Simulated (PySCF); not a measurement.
Isomers of [C4H7O]- (charge -1), mass 71.050 u with the commonest isotopes. Level of theory: PySCF 2.14.0, PBE0-D3(BJ)/def2-SVP geometry optimisation, gas phase. One conformer each, none proved a minimum here; rigid rotors. The geometries of the anions come from a basis without diffuse functions.

**Question.** Order these by radius of gyration √(Σ m r²/M), largest first.
A. `[CH2:1]=[C:2]([O-:3])[CH2:4][CH3:5]` (charge -1) with C1–C2–C4–C5 -131°
B. `[CH3:1][CH2:2]/[CH:3]=[CH:4]\[O-:5]` (charge -1) with C1–C2–C3–C4 113°
C. `C/C=C(/C)[O-]`

**Answer.** B (1.720 Å), C (1.616 Å), A (1.571 Å).

**Question.** Order these by rotational constant C, largest first.
A. `[CH2:1]=[CH:2][C@H:3]([CH3:4])[O-:5]` (charge -1) with C1–C2–C3–C4 -117°
B. `[CH2:1]=[C:2]([O-:3])[CH2:4][CH3:5]` (charge -1) with C1–C2–C4–C5 -131°
C. `[CH3:1][CH2:2]/[CH:3]=[CH:4]\[O-:5]` (charge -1) with C1–C2–C3–C4 113°
D. `C/C=C(/C)[O-]`

**Answer.** B (3044 MHz), A (2901 MHz), D (2772 MHz), C (2551 MHz).

**Question.** Order these by rotational constant B, smallest first.
A. `C/C=C(/C)[O-]`
B. `[CH3:1][CH2:2]/[CH:3]=[CH:4]\[O-:5]` (charge -1) with C1–C2–C3–C4 113°
C. `[CH2:1]=[C:2]([O-:3])[CH2:4][CH3:5]` (charge -1) with C1–C2–C4–C5 -131°

**Answer.** B (2794 MHz), A (3677 MHz), C (3974 MHz).

```csv
SMILES,point group,Ia (u·Å²),Ib (u·Å²),Ic (u·Å²),κ,μa (D),μb (D),μc (D)
C/C=C(/C)[O-],Cs,51.18,137.44,182.32,-0.75,0.28,1.86,0.00
CC/C=C\[O-],C1,41.23,180.86,198.14,-0.95,3.68,0.44,0.05
C=C([O-])CC,C1,57.70,127.18,166.04,-0.67,3.48,1.56,0.32
C=C[C@H](C)[O-],C1,58.74,137.34,174.21,-0.73,1.99,2.65,0.35
```

Timing: 4 timed runs behind this (PBE0-D3(BJ)/def2-SVP geometry optimisation; inputs of 12 atoms) needed 15 to 40 s of wall time each, on one thread (processor not recorded).
